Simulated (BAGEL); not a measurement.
# C2H2ClF (1-chloro-2-fluoroethylene): HF/STO-3G (density fitting with qzvpp-jkfit)

Aim: the vertical singlet–triplet gap of C2H2ClF (1-chloro-2-fluoroethylene) at HF/STO-3G (density fitting with qzvpp-jkfit), from 2 runs. 

The results are computed with BAGEL 1.2.2.

## Step 1: The structure to begin with

C2H2ClF has 6 atoms, charge 0, and is taken as a singlet. SMILES: `F/C=C/Cl`. Geometry: relaxed at PBE0-D4/def2-TZVP.

Bond lengths: F1–C2 1.333 Å, C2–C3 1.320 Å, C3–Cl4 1.713 Å, C2–H5 1.083 Å, C3–H6 1.081 Å. Angles: F1–C2–C3 120.7°, C2–C3–Cl4 121.4°, F1–C2–H5 113.8°, C3–C2–H5 125.5°, C2–C3–H6 122.6°, Cl4–C3–H6 116.0°.

## Step 2: A single-point energy at HF/STO-3G (density fitting with qzvpp-jkfit)

File input.json:

```json
{ "bagel": [

{
  "title": "molecule",
  "basis": "sto-3g",
  "df_basis": "qzvpp-jkfit",
  "angstrom": true,
  "geometry": [
    { "atom": "F", "xyz": [   -0.308300,    1.774900,    0.089700 ] },
    { "atom": "C", "xyz": [   -0.015000,    0.565100,   -0.386500 ] },
    { "atom": "C", "xyz": [    0.005100,   -0.486500,    0.411700 ] },
    { "atom": "Cl", "xyz": [    0.378700,   -2.049200,   -0.181100 ] },
    { "atom": "H", "xyz": [    0.191800,    0.551900,   -1.449500 ] },
    { "atom": "H", "xyz": [   -0.210300,   -0.420200,    1.469400 ] }
  ]
},
{
  "title": "hf",
  "charge": 0
},
{
  "title": "print",
  "file": "orbitals.molden",
  "orbitals": true
}

]}
```

Launch:

```sh
$ BAGEL_NUM_THREADS=1 BAGEL input.json > input.out
```

Standard output:

```text
* using 1 threads per process

  ===============================================================
  ===============================================================

  *** Geometry ***

  { "atom" : "F", "xyz" : [     -0.582603,      3.354075,      0.169508 ] },
  { "atom" : "C", "xyz" : [     -0.028346,      1.067884,     -0.730379 ] },
  { "atom" : "C", "xyz" : [      0.009638,     -0.919352,      0.778000 ] },
  { "atom" : "Cl", "xyz" : [      0.715639,     -3.872427,     -0.342229 ] },
  { "atom" : "H", "xyz" : [      0.362449,      1.042940,     -2.739158 ] },
  { "atom" : "H", "xyz" : [     -0.397409,     -0.794063,      2.776764 ] },

  Number of auxiliary basis functions:      391

  Since a DF basis is specified, we compute 2- and 3-index integrals:
    o Being stored without compression. Storage requirement is 0.002 GB

  Number of basis functions:       26
  Number of electrons      :       40

    * METHOD: MOLECULE                             0.10

  *** RHF ***

  === Nuclear Repulsion ===
   140.9940588448

      * DIIS with orbital gradients will be used.

  === RHF iteration (sto-3g) ===
      0       -628.45936288          0.01657575           0.01
      1       -628.52538482          0.00430778           0.01
      2       -628.53009183          0.00117148           0.01
      3       -628.53061290          0.00033409           0.01
      4       -628.53064389          0.00011821           0.01
      5       -628.53064882          0.00001526           0.01
      6       -628.53064893          0.00000300           0.01
      7       -628.53064893          0.00000081           0.01
      8       -628.53064893          0.00000023           0.01
      9       -628.53064893          0.00000007           0.01
     10       -628.53064893          0.00000002           0.01
     11       -628.53064893          0.00000001           0.01
    * SCF iteration converged.

    * Permanent dipole moment:
           (    0.081174,    -0.465415,    -0.020983) a.u.

    * METHOD: HF                                   0.19

    * METHOD: PRINT                                0.00

  ===============================================================
```

It took 0.4 s on 1 thread of Arm Neoverse V1, shared host.

## Step 3: The triplet, same level

File calc.json:

```json
{ "bagel": [

{
  "title": "molecule",
  "basis": "sto-3g",
  "df_basis": "qzvpp-jkfit",
  "angstrom": "true",
  "geometry": [
    { "atom": "F", "xyz": [      -0.308300,       1.774900,       0.089700 ] },
    { "atom": "C", "xyz": [      -0.015000,       0.565100,      -0.386500 ] },
    { "atom": "C", "xyz": [       0.005100,      -0.486500,       0.411700 ] },
    { "atom": "Cl", "xyz": [       0.378700,      -2.049200,      -0.181100 ] },
    { "atom": "H", "xyz": [       0.191800,       0.551900,      -1.449500 ] },
    { "atom": "H", "xyz": [      -0.210300,      -0.420200,       1.469400 ] }
  ]
},

{
  "title": "uhf",
  "nopen": 2
},

{
  "title": "print",
  "file": "orbitals.molden",
  "orbitals": "true"
}

]}
```

Launch:

```sh
$ BAGEL_NUM_THREADS=1 BAGEL calc.json > calc.out
```

Standard output:

```text
* using 1 threads per process

  ===============================================================
  ===============================================================

  *** Geometry ***

  { "atom" : "F", "xyz" : [     -0.582603,      3.354075,      0.169508 ] },
  { "atom" : "C", "xyz" : [     -0.028346,      1.067884,     -0.730379 ] },
  { "atom" : "C", "xyz" : [      0.009638,     -0.919352,      0.778000 ] },
  { "atom" : "Cl", "xyz" : [      0.715639,     -3.872427,     -0.342229 ] },
  { "atom" : "H", "xyz" : [      0.362449,      1.042940,     -2.739158 ] },
  { "atom" : "H", "xyz" : [     -0.397409,     -0.794063,      2.776764 ] },

  Number of auxiliary basis functions:      391

  Since a DF basis is specified, we compute 2- and 3-index integrals:
    o Being stored without compression. Storage requirement is 0.002 GB

  Number of basis functions:       26
  Number of electrons      :       40

    * METHOD: MOLECULE                             0.10

  *** Open-shell HF ***

  === Nuclear Repulsion ===
   140.9940588448

      * DIIS with orbital gradients will be used.

  === UHF iteration (sto-3g) ===
      0       -628.33543694          0.02876148           0.02
      1       -628.39084134          0.00753996           0.02
      2       -628.39660865          0.00298305           0.02
      3       -628.39773890          0.00139242           0.02
      4       -628.39849638          0.00048396           0.02
      5       -628.39862023          0.00009325           0.02
      6       -628.39862623          0.00002506           0.02
      7       -628.39862666          0.00000388           0.02
      8       -628.39862669          0.00000109           0.02
      9       -628.39862670          0.00000038           0.02
     10       -628.39862671          0.00000018           0.02
     11       -628.39862671          0.00000005           0.02
     12       -628.39862671          0.00000002           0.02
     13       -628.39862671          0.00000001           0.02
     14       -628.39862671          0.00000000           0.02
    * SCF iteration converged.

    * S^2 (UHF) is 2.0230

    * Permanent dipole moment:
           (    0.078250,    -0.317749,    -0.131033) a.u.

    * METHOD: UHF                                  0.36

    * METHOD: PRINT                                0.00

  ===============================================================
```

It took 0.58 s on 1 thread of Arm Neoverse V1, shared host.

## Step 4: What came out

Level: HF/STO-3G (density fitting with qzvpp-jkfit).

```
                                        quantity          value
                           singlet: total energy  -628.53065 Eh
                          singlet: dipole moment         1.20 D
                            singlet: HOMO energy       -8.43 eV
                            singlet: LUMO energy        7.65 eV
                          singlet: HOMO–LUMO gap       16.08 eV
                           triplet: total energy  -628.39863 Eh
                          triplet: dipole moment         0.90 D
                                   triplet: ⟨S²⟩          2.023
vertical energy of the triplet above the singlet       3.593 eV
```

**Reading.** At this shape the triplet lies 3.59 eV (347 kJ/mol) above the singlet. In a minimal basis such a difference can be off by several eV, whatever the method.
